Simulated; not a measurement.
Reaction (substitution at a C–N bond): `N/C(Cl)=C\O` + H–F → `O/C=C(/F)Cl` + NH₃

Gas-phase electronic energies from the program, PBE0-D4/def2-TZVP geometries. CCSD(T)/CBS adds triple-zeta CCSD(T) − MP2 to the extrapolated MP2 energy (def2 sets, frozen cores). This one scheme is used for every species. Double bonds are as drawn, so ΔE can hold a change between cis and trans. DFT in def2-TZVPP. Each species was taken in one conformer, which may not be the lowest.

```
  level  ΔE (eV)
 B97M-V     0.37
PBE0-D4     0.51
```

(1) What does CCSD(T)/CBS give? (Best estimate.)

(2) What do rigid-rotor, harmonic-oscillator terms from PBE0-D4/def2-TZVP frequencies (298.15 K, 1 bar) make of the CCSD(T)/CBS value? (Best estimate.)

Largest T1 diagnostic among the species: 0.012.

Results:

(1) Computed: +0.56 eV. The listed levels differ from it by -0.19, -0.05 eV.

(2) Computed: ΔZPE = -0.01 eV, ΔH = +0.54 eV, ΔS = 13 J/(mol·K), ΔG = +0.51 eV.

From PBE to PBE0 (25 % exact exchange), in def2-TZVPP and without D4, ΔE moves by +0.05 eV. The D4 term adds +0.06 eV with B3LYP and +0.03 eV with PBE0; it sums over pairs of atoms, weighted by their polarisabilities, and B3LYP, whose exchange is more repulsive, gets the larger term.

B3LYP here is the variant with VWN-RPA as its local correlation; programs differ in this.

CCSD(T)/CBS has its own doubt, a few kJ/mol and more with outer-core shells, so smaller differences from it don't rank the levels.

Wall-clock times of runs on species here (2 to 9 atoms): PBE0-D4/def2-TZVPP single point (4 runs), 0.15 to 4.3 s each; B97M-V/def2-TZVPP single point (4 runs), 0.45 to 13 s each; CCSD(T)/def2-TZVPP single point (4 runs), 0.25 s to 2.9 min each; PBE0-D4/def2-TZVP vibrational analysis (4 runs), 1.2 s to 3.1 min each. They ran on 2 threads of AMD EPYC 7R13 or Arm Neoverse V1 (where recorded). Some hosts were shared, and the program was a development build.
